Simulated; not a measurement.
A run for the program: R-CCSD(T)/aug-cc-pV(D+d)Z on CH6Si (SMILES C[SiH3]). Files ending in .json are basis or fitting sets from the Basis Set Exchange.

Input:
```yaml
crystal:
  periodic: [false, false, false]
  atoms:
    - {symbol: C, position_ang: [0.58335915, 1.13933933, 3.97604775]}
    - {symbol: Si, position_ang: [-0.21979320, -0.54071956, 4.19918647]}
    - {symbol: H, position_ang: [0.67053226, 1.39037496, 2.91815076]}
    - {symbol: H, position_ang: [1.58419010, 1.15176611, 4.41150476]}
    - {symbol: H, position_ang: [-0.00599434, 1.91876879, 4.46246768]}
    - {symbol: H, position_ang: [-1.58097607, -0.55461442, 3.61063036]}
    - {symbol: H, position_ang: [-0.33373742, -0.87551958, 5.64015218]}
    - {symbol: H, position_ang: [0.58326741, -1.59859456, 3.53925226]}
basis:
  gaussian:
    orbitals: aug-cc-pV_D+d_Z.json
magnetization: {spin_polarized: false}
correlation: {method: ccsd_t, electrons: outside_noble_gas}
scf: {lower_state_search: off}
```

The log:

```
WARN dft: RAYON_NUM_THREADS=2 ignored (pool sized by the plan → 2); use --threads N
Functional definition: HF
these checks for a lower state are left out or cut short: stability, starts, cluster_reference, orbital_swaps, neighbouring_geometries, increment
integrals: 0.17 GiB planned
1086 factors; integrals over basis functions are off by at most 1.2e-3 eV
mean field: 0.22 GiB planned
mean field evaluation 1: about -8985.9086 eV, gradient 2.6e1 eV
mean field evaluation 2: about -8985.9084 eV, gradient 2.6e1 eV
mean field evaluation 4: about -8987.9191 eV, gradient 2.3e0 eV
mean field evaluation 8: about -8987.9447 eV, gradient 3.0e-4 eV
mean field -8987.94468037 eV, -330.3008747558 hartree, gradient 9.8e-7 eV, S^2 0.000000; 0 other end points of the search recorded, 0 dependent functions left out
6 core orbitals not correlated
reference -8987.94468037 eV, -330.3008747558 hartree; 7, 7 occupied and 96, 96 virtual orbitals, 1086 factors
second order -7.34865454 eV of doubles, -0.00000000 eV of singles
coupled cluster: 0.45 GiB planned
cycle   1  -8.21427164 eV  change   -8.7e-1 eV  update   6.5e-2
cycle   2  -8.51643633 eV  change   -3.0e-1 eV  update   2.1e-2
cycle   3  -8.53495254 eV  change   -1.9e-2 eV  update   5.3e-3
cycle   4  -8.53366829 eV  change    1.3e-3 eV  update   1.8e-3
cycle   5  -8.53331928 eV  change    3.5e-4 eV  update   5.3e-4
cycle   6  -8.53327342 eV  change    4.6e-5 eV  update   1.6e-4
cycle   7  -8.53327596 eV  change   -2.5e-6 eV  update   4.3e-5
cycle   8  -8.53327958 eV  change   -3.6e-6 eV  update   1.3e-5
perturbative correction -0.22732857 eV, -0.0083541708 hartree
Total energy: -8996.70528852 eV, -330.6228211672 hartree
Checks for a lower state left out: stability, starts, cluster_reference, orbital_swaps, neighbouring_geometries, increment
```

Self-consistency was reached.

Cost: around 5 core-seconds (rough).
